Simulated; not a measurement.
Species: glyoxal, C2H2O2, net charge 0, singlet state. SMILES: C(=O)C=O
Structure (B3LYP-D3(BJ)/def2-TZVP minimum search):
```
C
O 1 1.2008
H 1 1.1067 2 123.65
C 1 1.5237 3 114.79 2 -180.00
O 4 1.2008 1 121.56 3 0.00
H 4 1.1067 5 123.65 1 180.00
```

Property: vertical electron affinity (to the doublet state of charge -1; a negative value means that the extra electron is unbound and the number depends on the basis; each state is the SCF solution reached for its spin; for the singlet the Hartree-Fock reference is unstable and T1 is 0.016), in eV. Cores are frozen in the correlated levels unless marked. UHF or UKS for open shells. No spin-orbit coupling. Non-relativistic. Anions need diffuse functions: aug- sets have them; def2-D sets add few. CBS marks a two-point X^-3 extrapolation of the correlation energy; Hartree-Fock from the larger set. [CCSD(T)-MP2]/basis is that difference in the basis named.

```json
[
 {"level": "HF/aug-cc-pVDZ", "program": "unnamed code", "vertical electron affinity (eV)": "0.02"},
 {"level": "HF/aug-cc-pVQZ", "program": "unnamed code", "vertical electron affinity (eV)": "0.03"}
]
```

What does RI-MP2/CBS(aug-cc-pVTZ,aug-cc-pVQZ)+[CCSD(T)-MP2]/aug-cc-pVTZ give?

0.58 eV, so HF/aug-cc-pVQZ differs from it by -0.55 eV.
